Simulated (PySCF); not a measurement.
BCl3. Atoms are numbered in the order given.

```xyz
4

B      0.0000     0.0000     0.0000
Cl     1.7417     0.0000     0.0000
Cl    -0.8709    -1.5084     0.0000
Cl    -0.8709     1.5084     0.0000
```

Coordinates come from a PBE0-D3(BJ)/def2-SVP optimisation. The isomer is the one that the SMILES or the coordinates give; other isomers of the formula were not compared.

All values below come from PySCF with r2SCAN/def2-TZVPD.

Mulliken values depend strongly on the basis, most of all with diffuse functions as here. ESP charges are fitted to the potential on shells at 1.4 to 2.0 van der Waals radii. Atomic charges (e):

```json
[
 {"atom": "B1", "ESP fit": "0.11", "IAO": "0.09", "Mulliken": "0.74", "meta-Löwdin": "0.09"},
 {"atom": "Cl2", "ESP fit": "-0.04", "IAO": "-0.03", "Mulliken": "-0.25", "meta-Löwdin": "-0.03"},
 {"atom": "Cl3", "ESP fit": "-0.04", "IAO": "-0.03", "Mulliken": "-0.25", "meta-Löwdin": "-0.03"},
 {"atom": "Cl4", "ESP fit": "-0.04", "IAO": "-0.03", "Mulliken": "-0.25", "meta-Löwdin": "-0.03"}
]
```
